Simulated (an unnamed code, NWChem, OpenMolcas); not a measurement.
# Worked example: the enthalpy of C2H3ClO → CO + CH3Cl

Species: C2H3ClO (acetyl chloride) `CC(=O)Cl`, singlet; CO (carbon monoxide), singlet; CH3Cl (chloromethane) `CCl`, singlet. 

Shapes, held fixed at every level: PBE0-D4/def2-TZVP. Programs: unnamed code, NWChem 7.3.0, OpenMolcas 26.06. A level may come from different programs for different species; with the same settings they agree closely. The zero-point and thermal terms to 298 K, harmonic and unscaled (PBE0-D4/def2-TZVP), stand in the table.

At B3LYP/6-31G* (Cartesian functions); 1 Eh = 2625.50 kJ/mol:

```
species  energy (Eh)  H(298 K) − E (kJ/mol)  tabulated ΔfH (kJ/mol)
C2H3ClO  -613.445069                  139.1                  -241.5
     CO  -113.308954                   22.1                  -110.5
  CH3Cl  -500.108162                  109.7                   -82.6
```

Q: Work out the reaction enthalpy at 298 K from the calculation and from the table of heats.

A: 
1. Electronic: (-113.308954) + (-500.108162) − [(-613.445069)] = 0.027953 Eh = +73.4 kJ/mol.
2. Zero-point and thermal: (22.1) + (109.7) − [(139.1)] = -7.3 kJ/mol.
3. Computed ΔH = +66.1 kJ/mol.
4. From the heats of formation (Active Thermochemical Tables): (-110.5) + (-82.6) − [(-241.5)] = +48.4 kJ/mol.
5. Computed less tabulated: +17.7 kJ/mol. Tabulated heats carry uncertainties of their own.
